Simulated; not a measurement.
CsCl-type TlCl was calculated with r²SCAN0 (PAW).

Settings: plane-wave cutoff 520 eV, 8×8×8 k mesh, Fermi–Dirac smearing 0.01 eV, scalar-relativistic PAW data made under PBE.

Response to compression and expansion:

```json
[
 {"V (Å³/atom)": "26.896", "P (GPa)": "1.68", "direct gap at Γ (eV)": "11.885", "smallest gap on the k mesh (eV)": "3.629"},
 {"V (Å³/atom)": "27.660", "P (GPa)": "0.74", "direct gap at Γ (eV)": "11.810", "smallest gap on the k mesh (eV)": "3.719"},
 {"V (Å³/atom)": "28.305", "P (GPa)": "0.06", "direct gap at Γ (eV)": "11.747", "smallest gap on the k mesh (eV)": "3.790"},
 {"V (Å³/atom)": "29.078", "P (GPa)": "-0.64", "direct gap at Γ (eV)": "11.675", "smallest gap on the k mesh (eV)": "3.870"},
 {"V (Å³/atom)": "29.788", "P (GPa)": "-1.18", "direct gap at Γ (eV)": "11.541", "smallest gap on the k mesh (eV)": "3.938"}
]
```

The fundamental gap (3.80 eV at the equilibrium volume, on the SCF mesh) lies elsewhere than Γ–Γ.

Spin–orbit coupling is not included; with these elements it can move the gap by several tenths of an eV or more.

The program is a first-principles code.
